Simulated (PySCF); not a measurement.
Isomers of C6H5F.

All values: CAM-B3LYP/def2-SVPD (PySCF) at PBE0-D3(BJ)/def2-SVP geometries, gas phase, one conformer each. Core orbitals are frozen in the response; Δα² is half the sum of the squared differences of the principal polarisabilities.

(1) Rank by mean static polarisability, highest first.
A. `CC#CC1(F)C=C1`
B. `C=CC#C/C=C\F`
C. `CC#CC1CC=1F`
D. `Fc1ccccc1`

(2) Rank by vertical ionisation energy (ΔSCF), highest first.
A. `FC1CC=1C#CC`
B. `C=CC#C/C=C\F`
C. `CC#CC1(F)C=C1`

(3) Rank by HOMO–LUMO gap, highest first.
A. `C=CC#C/C=C\F`
B. `CC#CC1=C(F)C1`
C. `CC#CC1(F)C=C1`

## Answers

(1) B (12.50 Å³), C (11.35 Å³), A (10.22 Å³), D (9.98 Å³).

(2) C (9.32 eV), A (8.67 eV), B (8.44 eV).

(3) C (9.09 eV), B (8.28 eV), A (7.20 eV).

All values together:

| SMILES | μ (D) | HOMO (eV) | LUMO (eV) | α (Å³) | Δα (Å³) | ΔSCF removal energy (eV) |
| --- | --- | --- | --- | --- | --- | --- |
| Fc1ccccc1 | 1.56 | -8.49 | 0.49 | 9.98 | 5.68 | 9.31 |
| CC#CC1=C(F)C1 | 2.02 | -7.86 | 0.41 | 11.35 | 10.46 | 8.67 |
| C=CC#C/C=C\F | 1.06 | -7.70 | -0.50 | 12.50 | 12.74 | 8.44 |
| CC#CC1(F)C=C1 | 2.58 | -8.47 | 0.62 | 10.22 | 5.88 | 9.32 |

Run times: 4 timed runs behind this (TDDFT CAM-B3LYP/def2-SVPD; inputs of 12 atoms) took 61 to 84 s of wall time each, on one thread of Arm Neoverse V1 (where recorded). Some hosts were shared, so the times are rough.
